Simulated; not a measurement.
The input, for the program:

```yaml
crystal:
  periodic: [false, false, false]
  atoms:
    - {symbol: Ge, position_ang: [-0.006621, -0.067506, 0.698611]}
    - {symbol: N, position_ang: [-0.007454, 0.424765, -1.172979]}
    - {symbol: O, position_ang: [0.040510, -0.156844, -2.212284]}
    - {symbol: H, position_ang: [-0.062267, 1.451938, 1.069184]}
basis:
  gaussian: {orbitals: cc-pVDZ}
magnetization: {spin_polarized: false, initial_magnetization: 2}
correlation: {method: mp2, electrons: outside_noble_gas}
```

```sh
$ dft run in.yaml --threads 1 --pin off --events-out ev --progress --plain --max-ram 2393MiB
```

Task: Roughly how long does this take on 1 thread of Intel Xeon Platinum 8259CL, shared host, and how much host memory?

Result: 4.2 s wall and 0.16 GiB.

```
638 factors; integrals over basis functions are off by at most 1.1e-3 eV
mean field evaluation 1: about -60002.6949 eV, gradient 1.9e1 eV
mean field evaluation 2: about -60002.7625 eV, gradient 1.9e1 eV
mean field evaluation 4: about -60004.2930 eV, gradient 4.1e0 eV
mean field evaluation 8: about -60004.4302 eV, gradient 7.4e-1 eV
mean field evaluation 16: about -60004.4502 eV, gradient 2.7e-6 eV
mean field -60004.45019860 eV, -2205.1228723215 hartree, gradient 3.8e-6 eV, S^2 2.000000; 2 other end points of the search recorded, 0 dependent functions left out
mean field evaluation 32: about -60004.3135 eV, gradient 9.2e0 eV
mean field evaluation 64: about -60000.9245 eV, gradient 6.7e0 eV
16 core orbitals not correlated: weight in the atoms' cores, before any rotation towards them, 0.997 or more for the frozen orbitals, at most 0.003 for the correlated occupied ones
reference -60004.45019860 eV, -2205.1228723215 hartree; 9, 7 occupied and 35, 37 virtual orbitals, 638 factors
second order -11.13798099 eV of doubles, -0.21464031 eV of singles
Total energy: -60015.80281991 eV, -2205.5400734595 hartree
```
